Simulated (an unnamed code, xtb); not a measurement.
Acid–base and redox partners of CC(=O)O. Gas-phase values, no solvent. One relaxed conformer stands for each flexible species; it need not be the lowest. Strings in code marks are SMILES.

Quantity: gas-phase deprotonation enthalpy at 298 K, in kcal/mol. Thermal and zero-point terms are GFN2-xTB rigid-rotor harmonic values (xtb).

Case: proton removed from O4: `CC([O-])=O`. The other species in the difference include `CC(=O)O` (O–C–O–H torsion 0°) (neutral, multiplicity 1). Geometry of `O=C(C)[O-]` (charge -1, multiplicity 1, Å):

```xyz
7

C     -0.6594    -0.0611    -0.0486
C      0.8977     0.0569     0.0650
O      1.5357    -1.0302     0.1563
O      1.3421     1.2404     0.0543
H     -0.9978     0.4183    -0.9819
H     -0.9933    -1.1095    -0.0334
H     -1.1321     0.4867     0.7832
```

### Question
Give the gas-phase deprotonation enthalpy at 298 K at the level frozen-core MP2/aug-cc-pVTZ // PBE-D3(BJ)/def2-TZVPD (unnamed code).

### Answer
346.2 kcal/mol.
